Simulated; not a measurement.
1T (CdI2-type) SnSe2, treated with G0W0@PBEsol (unnamed code hard PAW, contour deformation).

The same calculation (at the measured cell, 25.743 Å³/atom) with different numerical settings; throughout: k mesh 3×3×2:

| run | response cutoff (eV) | empty bands | quasiparticle gap on the mesh (eV) | quasiparticle gap at Γ (eV) | rough time |
|---|---|---|---|---|---|
| 1 | 100 | 322 | 1.536 | 1.554 | 80 core-s |
| 2 | 150 | 592 | 1.552 | 1.557 | 4 core-min |
| 3 | 200 | 911 | 1.543 | 1.551 | 10 core-min |
| 4 | 250 | 1273 | 1.537 | 1.546 | 30 core-min |
| 5 | 300 | 1674 | 1.535 | 1.545 | 50 core-min |

In the column quasiparticle gap at Γ (eV) the first row differs from the last by +0.009 and the next to last by +0.001.

The last row is no converged limit: other settings stay fixed. The 3×3×2 mesh misses the L point, where the conduction band of bulk SnSe2 has its minimum, so the gap on the mesh is larger than the true indirect gap. Its band edges also change place on the mesh between runs 1 and 2.

Spin–orbit coupling is not included.

Note: filled d or f shells below the valence bands can shift G0W0 gaps through exchange with them, which wasn't tested here.
